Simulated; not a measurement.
`COCN` + `O=CO` → `NCOC=O` + CH₃OH  (substitution at a C–O bond)

Gas-phase electronic energies from the program, PBE0-D4/def2-TZVP geometries. CCSD(T)/CBS adds triple-zeta CCSD(T) − MP2 to the extrapolated MP2 energy (def2 sets, frozen cores). This one scheme is used for every species. DFT in def2-TZVPP. B3LYP here is the variant with VWN-RPA as its local correlation; programs differ in this. Each species was taken in one conformer, which may not be the lowest.

```
             level  ΔE (kJ/mol)  difference from CCSD(T)/CBS
            PBE-D4          7.0                          3.4
         r2SCAN-D4          4.8                          1.2
           PBE0-D4          6.2                          2.6
          B3LYP-D4          4.8                          1.2
           ωB97X-V          5.1                          1.5
           ωB97M-V          5.9                          2.3
            B2PLYP          4.3                          0.7
               PBE          6.3                          2.7
            r2SCAN          4.7                          1.1
              PBE0          5.7                          2.1
             B3LYP          3.7                          0.1
     HF/def2-TZVPP          1.8                         -1.8
    MP2/def2-TZVPP          5.9                          2.3
SCS-MP2/def2-TZVPP          4.6                          1.0
   CCSD/def2-TZVPP          5.3                          1.7
CCSD(T)/def2-TZVPP          5.6                          2.0
     HF/def2-QZVPP          1.2                         -2.4
    MP2/def2-QZVPP          4.6                          1.0
SCS-MP2/def2-QZVPP          3.4                         -0.2
      HF/CBS(def2)          1.2                         -2.4
     MP2/CBS(def2)          4.0                          0.4
    CCSD/CBS(def2)          3.4                         -0.2
       CCSD(T)/CBS          3.6                            0
```

Largest T1 diagnostic among the species: 0.016.

In def2-TZVPP, CCSD(T) changes the Hartree–Fock value by +3.8 kJ/mol (the triples alone add +0.3 kJ/mol) and MP2 changes it by +4.1 kJ/mol.

CCSD(T)/CBS has its own doubt, a few kJ/mol and more with outer-core shells, so smaller differences from it don't rank the levels.

Wall-clock times of runs on species here (5 to 11 atoms): PBE-D4/def2-TZVPP single point (4 runs), 1.4 to 2.4 s each on 2 to 4 threads; B3LYP-D4/def2-TZVPP single point (4 runs), 1.6 to 4 s each on 2 to 4 threads; B97M-V/def2-TZVPP single point (3 runs), 3.7 to 7 s each on 2 to 4 threads; CCSD(T)/def2-TZVPP single point (4 runs), 6.5 s to 1.8 min each on 2 to 4 threads, plus one NVIDIA H100 GPU for one of the runs; MP2/def2-QZVPP single point, 19 s on 4 threads; CCSD(T)/def2-QZVPP single point (3 runs), 47 s to 8 min each on 2 threads, plus one NVIDIA H100 GPU for one of the runs. They ran on various AMD EPYC processors (where recorded). Some hosts and some GPUs were shared, so the times are rough. The program was a development build.
